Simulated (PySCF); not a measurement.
The vertical singlet excitations below were computed for one of the candidates. Method: TDDFT B3LYP/def2-SVPD, vertical, gas phase, core orbitals frozen in the response in PySCF 2.14.0, density-fitted response routines. Geometries: GFN2-xTB, one conformer each.

```
state  E (eV)       f
   S1    5.46  0.0000
   S2    6.36  0.0026
   S3    6.47  0.0000
   S4    6.50   0.035
   S5    6.53   0.167
   S6    6.65  0.0008
   S7    7.15  0.0000
   S8    7.19   0.015
```

Orbital energies (eV): HOMO-3 -10.66, HOMO-2 -10.28, HOMO-1 -6.84, HOMO -5.94, LUMO 0.51, LUMO+1 0.80, LUMO+2 1.47.

Question: Which candidate is it? All have the formula C4H5N.
A. `c1cc[nH]c1`
B. `C#C/C=N/C`
C. `C1C(C1)C#N`
D. `C/C=C/C#N`

Answer: A. Its S1 lies at 5.46 eV; the nearest of the others has S1 at 6.17 eV. S1 is HOMO→LUMO (100%). Löwdin shares by element: HOMO carbon 84% (atoms not listed hold the other 16%); LUMO hydrogen 34% or more, carbon 30% or more, nitrogen 11% (atoms not listed hold the other 24%). At the same level the other candidates give, for their lowest levels:
- `C/C=C/C#N`: 6.17 eV (f 0.426); 6.33 eV (f 0.000); 6.80 eV (f 0.001); 7.24 eV (f 0.001); 7.28 eV (f 0.007); T1 3.76 eV; HOMO -7.77, LUMO -1.59 eV
- `C#C/C=N/C`: 4.35 eV (f 0.001); 5.14 eV (f 0.000); 5.65 eV (f 0.279); 6.52 eV (f 0.000); 6.79 eV (f 0.015); T1 3.62 eV; HOMO -7.33, LUMO -1.54 eV
- `N#CC1CC1`: 7.09 eV (f 0.002); 7.59 eV (f 0.024); 7.87 eV (f 0.005); 8.04 eV (f 0.006); 8.30 eV (f 0.083); T1 6.25 eV; HOMO -8.40, LUMO 0.04 eV
Triplets come from the Tamm–Dancoff approximation.

Cost: 4 timed runs behind this (TDDFT B3LYP/def2-SVPD; inputs of 10 atoms) took 7.7 to 14 s of wall time each, on one thread (processor not recorded).
